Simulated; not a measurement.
# How the LA phonon frequency at L of rock-salt TiN moves with the method

No measured value is used here.

```tsv
level (code)	value (cm⁻¹)	cell (Å³/atom)
LDA	288	9.08
PBE	267	9.58
PBEsol	279	9.29
r²SCAN	275	9.48
```

The crystal itself was run without spin with LDA, PBE, PBEsol, r²SCAN; a magnetic state was not tried in these runs. Each level is taken at its own relaxed cell. Cutoffs differ between the levels. The program's density-functional and Hartree–Fock values are scalar-relativistic unless marked +SOC, with PAW data made under PBE.

The program is an electronic-structure code.
